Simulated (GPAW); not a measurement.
# C2H2OS (SMILES O=C1CS1): OLYP/dzp (scalar-relativistic datasets, nve dynamics)

Aim: molecular dynamics of C2H2OS. 

Program for the calculation: GPAW 26.7.0.

5 further runs of the same task are left out: 3 that didn't finish, 2 set aside as unsound or not needed. Runs told in other sessions of the task aren't counted.

### Step 1. The system as given

The species is C2H2OS (6 atoms), meant as a singlet with charge 0. SMILES: `O=C1CS1`. Geometry: relaxed at GFN2-xTB. The run starts from this shape.

Bond lengths: O1–C2 1.180 Å, C2–C3 1.452 Å, C2–S4 1.733 Å, C3–S4 1.846 Å, C3–H5 1.083 Å, C3–H6 1.083 Å. Angles: O1–C2–C3 149.2°, O1–C2–S4 140.5°, C3–C2–S4 70.2°, C2–C3–S4 62.0°, C2–S4–C3 47.7°, C2–C3–H5 119.1°, C2–C3–H6 119.1°, S4–C3–H5 115.4°, S4–C3–H6 115.4°, H5–C3–H6 115.0°.

### Step 2. Molecular dynamics at OLYP/dzp (scalar-relativistic datasets, nve dynamics)

Input file run.py:

```python
import numpy as np
from ase import Atoms, units
from ase.md.velocitydistribution import MaxwellBoltzmannDistribution, Stationary, ZeroRotation
from ase.md.verlet import VelocityVerlet
from ase.units import Bohr
from gpaw import GPAW, setup_paths
from gpaw.atom.configurations import parameters
from gpaw.atom.generator import Generator

positions_bohr = np.array(
              [[ -0.112288,  -3.589006,   0.980069],
               [ -0.370632,  -1.522344,   0.183625],
               [  0.500740,   1.075424,   0.042179],
               [ -2.359361,   0.208021,  -1.757993],
               [  2.150641,   1.510949,  -1.086290],
               [  0.190919,   2.316955,   1.638411]])
mol = Atoms('OCCSHH', positions=positions_bohr * Bohr)
mol.center(vacuum=5.0)

for symbol in ['C', 'H', 'O', 'S']:
    Generator(symbol, xcname='GGA_X_OPTX+GGA_C_LYP', scalarrel=True, nofiles=True, txt=None).run(**parameters[symbol])
setup_paths.insert(0, '.')

calc = GPAW(mode='lcao',
            maxiter=120,
            poissonsolver={'name': 'MomentCorrectionPoissonSolver', 'poissonsolver': 'fast', 'moment_corrections': 9},
            h=0.18,
            symmetry='off',
            basis='dzp',
            xc='GGA_X_OPTX+GGA_C_LYP',
            txt='molecule.txt')
mol.calc = calc

rng = np.random.default_rng(263)
MaxwellBoltzmannDistribution(mol, temperature_K=300, rng=rng)
Stationary(mol)
ZeroRotation(mol)
dyn = VelocityVerlet(mol, timestep=1.0 * units.fs, trajectory='md.traj', logfile='-')
dyn.run(20)
```

Command:

```sh
$ python3 -u run.py | tee run.out
```

The program printed:

```text
run.py:35: DeprecationWarning: Use thermalize_momenta
  MaxwellBoltzmannDistribution(mol, temperature_K=300, rng=rng)
Time[ps]      Etot[eV]     Epot[eV]     Ekin[eV]    T[K]
0.0000         -31.7982     -31.9411       0.1429   184.3
0.0010         -31.7979     -31.9212       0.1233   159.0
0.0020         -31.7981     -31.9087       0.1107   142.7
0.0030         -31.7981     -31.9014       0.1032   133.1
0.0040         -31.7978     -31.8990       0.1012   130.5
0.0050         -31.7979     -31.9058       0.1078   139.1
0.0060         -31.7985     -31.9205       0.1220   157.3
0.0070         -31.7992     -31.9352       0.1360   175.4
0.0080         -31.7994     -31.9393       0.1399   180.4
0.0090         -31.7987     -31.9301       0.1314   169.5
0.0100         -31.7979     -31.9174       0.1195   154.1
0.0110         -31.7977     -31.9134       0.1157   149.1
0.0120         -31.7986     -31.9197       0.1211   156.1
0.0130         -31.7993     -31.9240       0.1247   160.8
0.0140         -31.7991     -31.9151       0.1160   149.5
0.0150         -31.7983     -31.8953       0.0970   125.1
0.0160         -31.7978     -31.8765       0.0787   101.5
0.0170         -31.7980     -31.8666       0.0686    88.5
0.0180         -31.7984     -31.8639       0.0655    84.4
0.0190         -31.7987     -31.8616       0.0629    81.1
0.0200         -31.7981     -31.8573       0.0592    76.4
```

molecule.txt, shortened:

```text
[...]
Converged in 8 steps
[...]
dipole moment: (0.134964, 0.428515, -0.045857)  # |e|*Ang
[...]
|iter     |     time |      energy | eigst |  dens |
[...]
|iter:   1| 00:03:11 |  -31.859409c|      c|       |
[...]
|iter:   7| 00:03:18 |  -31.857350c|      c| -4.12c|
Converged in 7 steps
[...]
Energy contributions relative to reference atoms: (reference = -14988.286117)
Energy contributions:
  Kinetic:          29.452598
  Coulomb:         -31.609916
  Zero:              0.407090
  External:          0.000000
  Xc:              -30.107122
  Entropy:           0.000000
  Spinorbit:         0.000000
  ----------------------------
  Free energy:     -31.857350
  Extrapolated:    -31.857350
dipole moment: (0.135762, 0.424482, -0.043709)  # |e|*Ang
Fermi level: -3.809
Eigenvalues  # (at kpt = [0.000, 0.000, 0.000])
| band index |      eig [eV] | occ [0-2] |
|------------|---------------|-----------|
|          0 |       -26.851 |     2.000 |
|        ... |               |           |
|          3 |       -13.248 |     2.000 |
|          4 |       -11.765 |     2.000 |
|          5 |       -11.242 |     2.000 |
[... 11 lines of this table left out ...]
|         17 |         6.675 |     0.000 |
Gap: 4.129 eV
Transition (v -> c):
[...]
Forces  # eV/Ang
|        x |        y |        z |
|----------|----------|----------|
|  0.63699 | -0.69599 |  0.26252 |  # O    0
| -0.55537 |  2.76015 | -0.22588 |  # C    1
| -1.06341 | -2.75875 | -0.75633 |  # C    2
|  0.89902 |  0.25486 |  0.31257 |  # S    3
|  0.21624 |  0.12287 | -0.17110 |  # H    4
| -0.12008 |  0.43654 |  0.54322 |  # H    5
Force computation time: 0.219  # s
timing:  # [seconds]
  Total:  197.696  # ━━━━━━━━━━━━━━━━━━━━━━━━━━━━━━━━━━━━━━━━━━━━━━━━━━━━━━━━
  Init:    15.351  # ━━━━╸
  SCF:    149.887  # ━━━━━━━━━━━━━━━━━━━━━━━━━━━━━━━━━━━━━━━━━━╸
  Forces:   4.525  # ━╸
  Move:    27.783  # ━━━━━━━━
```

It took 3.3 min on 1 thread of Arm Neoverse V1, shared host; peak memory 1.1 GiB.

Step by step:

```
step  potential energy change (eV)  largest force (eV/Å)  temperature (K)
   0                        0.0000                3.1350              184
   1                        0.0199                3.7973              159
   2                        0.0324                4.0547              143
   3                        0.0397                3.8534              133
   4                        0.0421                3.2547              131
   5                        0.0354                2.4683              139
   6                        0.0207                2.2996              157
   7                        0.0059                1.8263              175
   8                        0.0018                2.0899              180
   9                        0.0110                2.4582              169
  10                        0.0237                2.5620              154
  11                        0.0277                2.4160              149
  12                        0.0215                2.0533              156
  13                        0.0171                1.8813              161
  14                        0.0260                1.6118              150
  15                        0.0458                1.2679              125
  16                        0.0646                1.4152              101
  17                        0.0745                1.7968               88
  18                        0.0772                2.2825               84
  19                        0.0795                2.7385               81
  20                        0.0838                3.0518               76
```
